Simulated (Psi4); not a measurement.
# BNH2O (SMILES BN=O) at MP2/pcseg-1 (density fitting, density fitting for correlation, sweep point 6), part 2 of 2

Psi4 1.11. The steps go on from the part before.

**3. The doublet cation at the same level**

The input, job.py:

```python
import psi4

psi4.set_memory(1600000000)
psi4.set_num_threads(1)
psi4.set_output_file('bh2no.out', False)

geom = psi4.geometry("""
1 2
B     -0.303260     0.384710    -0.206480
N      0.435210    -0.552070     0.296940
O      1.113730    -1.415380     0.760240
H     -1.158940     0.091910    -0.941520
H     -0.086740     1.490830     0.090820
units angstrom
symmetry c1
""")

psi4.set_options({
    'basis': 'pcseg-1',
    'reference': 'uhf',
    'puream': True,
    'scf_type': 'df',
    'num_frozen_docc': 3,
    'maxiter': 150,
})

result, w = psi4.energy('mp2', molecule=geom, return_wfn=True)
print(f'total energy {result:.8f} hartree = {result * 27.211386:.5f} eV')
```

On the command line:

```bash
python job.py
```

bh2no.out:

```text
Psi4 1.11 release

   => Loading Basis Set <=

    Name: PCSEG-1
    Role: ORBITAL
    Keyword: BASIS

         ---------------------------------------------------------
                                   SCF
                              UHF Reference
                        1 Threads,   1525 MiB Core
         ---------------------------------------------------------

  ==> Geometry <==

    Molecular point group: c1
    Full point group: C1

    Geometry (in Angstrom), charge = 1, multiplicity = 2:

       Center              X                  Y                   Z               Mass
    ------------   -----------------  -----------------  -----------------  -----------------
         B           -0.752187545389     0.955081112578    -0.513002225554    11.009305360000
         N           -0.013717545389     0.018301112578    -0.009582225554    14.003074004430
         O            0.664802454611    -0.845008887422     0.453717774446    15.994914619570
         H           -1.607867545389     0.662281112578    -1.248042225554     1.007825032230
         H           -0.535667545389     2.061201112578    -0.215702225554     1.007825032230

  Running in c1 symmetry.

  Rotational constants: A =      8.01794  B =      0.35052  C =      0.33584 [cm^-1]
  Rotational constants: A = 240371.76831  B =  10508.39335  C =  10068.23847 [MHz]
  Nuclear repulsion =   58.612788367927152

  Charge       = 1
  Multiplicity = 2
  Electrons    = 21
  Nalpha       = 11
  Nbeta        = 10

  ==> Algorithm <==

  SCF Algorithm Type is DF.
  DIIS enabled.
  MOM disabled.
  Fractional occupation disabled.
  Guess Type is SAD.
  Energy threshold   = 1.00e-08
  Density threshold  = 1.00e-08
  Integral threshold = 1.00e-12

  ==> Primary Basis <==

  Basis Set: PCSEG-1
    Blend: PCSEG-1
    Number of shells: 24
    Number of basis functions: 52
    Number of Cartesian functions: 55
    Spherical Harmonics?: true
    Max angular momentum: 2

   => Loading Basis Set <=

    Name: (PCSEG-1 AUX)
    Role: JKFIT
    Keyword: DF_BASIS_SCF

  ==> Integral Setup <==

  DFHelper Memory: AOs need 0.006 GiB; user supplied 1.118 GiB.
  SCF_SUBTYPE=INCORE selected. In-core MEM_DF algorithm will be used.
  Using in-core AOs.

  ==> MemDFJK: Density-Fitted J/K Matrices <==

    J tasked:                   Yes
    K tasked:                   Yes
    wK tasked:                   No
    Memory [MiB]:              1144
    Algorithm:                 Core
    Schwarz Cutoff:           1E-12
    Mask sparsity (%):       0.5178
    Fitting Condition:        1E-10

   => Auxiliary Basis Set <=

  Basis Set: (PCSEG-1 AUX)
    Blend: DEF2-UNIVERSAL-JKFIT
    Number of shells: 87
    Number of basis functions: 265
    Number of Cartesian functions: 315
    Spherical Harmonics?: true
    Max angular momentum: 4

  Minimum eigenvalue in the overlap matrix is 9.9038569731E-03.
  Reciprocal condition number of the overlap matrix is 2.2611341432E-03.
    Using symmetric orthogonalization.

  ==> Pre-Iterations <==

  SCF Guess: Superposition of Atomic Densities via on-the-fly atomic UHF (no occupation information).

   -------------------------
    Irrep   Nso     Nmo
   -------------------------
     A         52      52
   -------------------------
    Total      52      52
   -------------------------

  ==> Iterations <==

                           Total Energy        Delta E     RMS |[F,P]|

   @DF-UHF iter SAD:  -154.20500287187241   -1.54205e+02   0.00000e+00
   @DF-UHF iter   1:  -154.56498115265072   -3.59978e-01   7.48774e-03 DIIS/ADIIS
   @DF-UHF iter   2:  -154.63819696835131   -7.32158e-02   3.72572e-03 DIIS/ADIIS
   @DF-UHF iter   3:  -154.66070641845235   -2.25095e-02   1.14535e-03 DIIS/ADIIS
   @DF-UHF iter   4:  -154.66606787326572   -5.36145e-03   6.27255e-04 DIIS/ADIIS
   @DF-UHF iter   5:  -154.66773375057622   -1.66588e-03   4.74975e-04 DIIS/ADIIS
   @DF-UHF iter   6:  -154.66877724314239   -1.04349e-03   2.59020e-04 DIIS/ADIIS
   @DF-UHF iter   7:  -154.66950464566420   -7.27403e-04   2.18818e-04 DIIS/ADIIS
   @DF-UHF iter   8:  -154.67035861987551   -8.53974e-04   1.72605e-04 DIIS/ADIIS
   @DF-UHF iter   9:  -154.67108109783544   -7.22478e-04   9.94007e-05 DIIS
   @DF-UHF iter  10:  -154.67117518767861   -9.40898e-05   8.30131e-05 DIIS
   @DF-UHF iter  11:  -154.67132248460382   -1.47297e-04   6.57001e-05 DIIS
   @DF-UHF iter  12:  -154.67141073680551   -8.82522e-05   6.36454e-05 DIIS
   @DF-UHF iter  13:  -154.67151835736018   -1.07621e-04   1.75613e-05 DIIS
   @DF-UHF iter  14:  -154.67152631880850   -7.96145e-06   5.48157e-06 DIIS
   @DF-UHF iter  15:  -154.67152638937176   -7.05633e-08   3.02270e-06 DIIS
   @DF-UHF iter  16:  -154.67152648861904   -9.92473e-08   1.16862e-06 DIIS
   @DF-UHF iter  17:  -154.67152649588772   -7.26868e-09   8.93948e-07 DIIS
   @DF-UHF iter  18:  -154.67152650359390   -7.70618e-09   2.27046e-07 DIIS
   @DF-UHF iter  19:  -154.67152650403051   -4.36614e-10   1.27114e-07 DIIS
   @DF-UHF iter  20:  -154.67152650423117   -2.00657e-10   4.88492e-08 DIIS
   @DF-UHF iter  21:  -154.67152650424953   -1.83604e-11   4.51997e-08 DIIS
   @DF-UHF iter  22:  -154.67152650426584   -1.63141e-11   3.94902e-09 DIIS
  Energy and wave function converged.

  ==> Post-Iterations <==

   @Spin Contamination Metric:   1.277614587E-01
   @S^2 Expected:                7.500000000E-01
   @S^2 Observed:                8.777614587E-01
   @S   Expected:                5.000000000E-01
   @S   Observed:                5.000000000E-01

    Orbital Energies [Eh]
    ---------------------

    Alpha Occupied:

       1A    -21.093943     2A    -16.061304     3A     -7.914543
       4A     -1.966903     5A     -1.449691     6A     -1.163625
       7A     -1.141829     8A     -1.052078     9A     -0.876133
      10A     -0.811652    11A     -0.797665

    Alpha Virtual:

      12A     -0.271656    13A     -0.124953    14A     -0.025894
      15A      0.037256    16A      0.083657    17A      0.091298
      18A      0.140983    19A      0.208493    20A      0.218531
      21A      0.515503    22A      0.587987    23A      0.591609
      24A      0.615920    25A      0.624286    26A      0.747608
      27A      0.758431    28A      0.859490    29A      0.889827
      30A      1.110690    31A      1.224422    32A      1.295833
      33A      1.503727    34A      1.549899    35A      1.679840
      36A      1.703200    37A      1.779966    38A      1.806026
      39A      1.940279    40A      2.022318    41A      2.145300
      42A      2.181769    43A      2.188461    44A      2.276492
      45A      2.379895    46A      2.516554    47A      2.952868
      48A      2.966899    49A      3.036813    50A      3.209273
      51A      3.447827    52A      3.538416

    Beta Occupied:

       1A    -21.040449     2A    -16.059623     3A     -7.912050
       4A     -1.880035     5A     -1.383654     6A     -1.107123
       7A     -0.980914     8A     -0.917441     9A     -0.892391
      10A     -0.782215

    Beta Virtual:

      11A     -0.268054    12A     -0.255168    13A     -0.074695
      14A     -0.023840    15A      0.038344    16A      0.079176
      17A      0.112927    18A      0.135032    19A      0.222475
      20A      0.237200    21A      0.529207    22A      0.600138
      23A      0.613301    24A      0.629414    25A      0.633111
      26A      0.763474    27A      0.875153    28A      0.880211
      29A      0.894891    30A      1.126622    31A      1.229901
      32A      1.328172    33A      1.498904    34A      1.560050
      35A      1.700449    36A      1.716355    37A      1.775554
      38A      1.819135    39A      1.968295    40A      2.038885
      41A      2.195446    42A      2.226534    43A      2.275763
      44A      2.284800    45A      2.391806    46A      2.515032
      47A      2.972720    48A      2.989709    49A      3.085276
      50A      3.207568    51A      3.446776    52A      3.548613

    Final Occupation by Irrep:
              A
    DOCC [    10 ]
    SOCC [     1 ]
    NA   [    11 ]
    NB   [    10 ]

  @DF-UHF Final Energy:  -154.67152650426584

   => Energetics <=

    Nuclear Repulsion Energy =             58.6127883679271520
    One-Electron Energy =                -319.2833696700833457
    Two-Electron Energy =                 105.9990547978903237
    Total Energy =                       -154.6715265042658416

  UHF NO Occupations:
  HONO-2 :    9  A 1.9949643
  HONO-1 :   10  A 1.9428306
  HONO-0 :   11  A 1.0000000
  LUNO+0 :   12  A 0.0571694
  LUNO+1 :   13  A 0.0050357
  LUNO+2 :   14  A 0.0016243
  LUNO+3 :   15  A 0.0008296

Computation Completed

Properties will be evaluated at   0.000000,   0.000000,   0.000000 [a0]

Properties computed using the SCF density matrix

 Multipole Moments:

 ------------------------------------------------------------------------------------
     Multipole            Electronic (a.u.)      Nuclear  (a.u.)        Total (a.u.)
 ------------------------------------------------------------------------------------

 L = 1.  Multiply by 2.5417464519 to convert [e a0] to [Debye]
 Dipole X            :          0.8252104           -1.2889368           -0.4637264
 Dipole Y            :         -1.0495061            1.6382498            0.5887438
 Dipole Z            :          0.5649346           -0.8807805           -0.3158459
 Magnitude           :                                                    0.8132773

 ------------------------------------------------------------------------------------

	total time  =          1 seconds =       0.02 minutes

  //>>>>>>>>>>>>>>>>>>>>>>>>>>>>>>>>>>>//
  //               DFMP2               //
  //<<<<<<<<<<<<<<<<<<<<<<<<<<<<<<<<<<<//

   => Loading Basis Set <=

    Name: (PCSEG-1 AUX)
    Role: RIFIT
    Keyword: DF_BASIS_MP2

	 --------------------------------------------------------
	                          DF-MP2
	      2nd-Order Density-Fitted Moller-Plesset Theory
	              UMP2 Wavefunction,   1 Threads

	 --------------------------------------------------------

	 --------------------------------------------------------
	                 NBF =    52, NAUX =   172
	 --------------------------------------------------------
	   CLASS    FOCC     OCC    AOCC    AVIR     VIR    FVIR
	   ALPHA       3      11       8      41      41       0
	    BETA       3      10       7      42      42       0
	 --------------------------------------------------------

	-----------------------------------------------------------
	 ==================> DF-MP2 Energies <====================
	-----------------------------------------------------------
	 Reference Energy          =    -154.6715265042658416 [Eh]
	 Singles Energy            =      -0.0000000000000000 [Eh]
	 Same-Spin Energy          =      -0.1080348871688787 [Eh]
	 Opposite-Spin Energy      =      -0.2956216307347046 [Eh]
	 Correlation Energy        =      -0.4036565179035833 [Eh]
	 Total Energy              =    -155.0751830221694263 [Eh]
	-----------------------------------------------------------
	 ================> DF-SCS-MP2 Energies <==================
	-----------------------------------------------------------
	 SCS Same-Spin Scale       =       0.3333333333333333 [-]
	 SCS Opposite-Spin Scale   =       1.2000000000000000 [-]
	 SCS Same-Spin Energy      =      -0.0360116290562929 [Eh]
	 SCS Opposite-Spin Energy  =      -0.3547459568816455 [Eh]
	 SCS Correlation Energy    =      -0.3907575859379384 [Eh]
	 SCS Total Energy          =    -155.0622840902037751 [Eh]
	-----------------------------------------------------------

	total time  =          0 seconds =       0.00 minutes
```

The script printed:

```text
total energy -155.07518302 hartree = -4219.81066 eV
```

Wall time 2.4 s (1 thread of Intel Xeon Platinum 8259CL at 2.50GHz (Skylake/Cascade Lake), shared host); peak memory 0.19 GiB.

**4. Results**

This closing draws on all 2 parts.

Level: MP2/pcseg-1 (density fitting, density fitting for correlation, sweep point 6), 3 core orbitals frozen.

| quantity | value |
| --- | --- |
| singlet BNH2O: total energy | -155.44362 Eh |
| singlet BNH2O: HOMO energy (Hartree–Fock orbitals) | -11.09 eV |
| singlet BNH2O: LUMO energy (Hartree–Fock orbitals) | 1.42 eV |
| singlet BNH2O: HOMO–LUMO gap (Hartree–Fock orbitals) | 12.51 eV |
| singlet BNH2O: correlation energy (3 core orbitals frozen) | -438.4 mEh |
| doublet cation: total energy | -155.07518 Eh |
| doublet cation: HOMO energy (Hartree–Fock orbitals) (highest over α and β) | -21.29 eV |
| doublet cation: LUMO energy (Hartree–Fock orbitals) (lowest over α and β) | -7.39 eV |
| doublet cation: correlation energy (3 core orbitals frozen) | -403.7 mEh |
| doublet cation: ⟨S²⟩ of the reference determinant | 0.878 |
| vertical ionisation energy (to the doublet cation) | 10.026 eV |

Removing an electron at fixed nuclei costs 10.03 eV (231 kcal/mol). ⟨S²⟩ (doublet cation) is 0.88 where a pure doublet has 0.75: the reference is spin-contaminated.
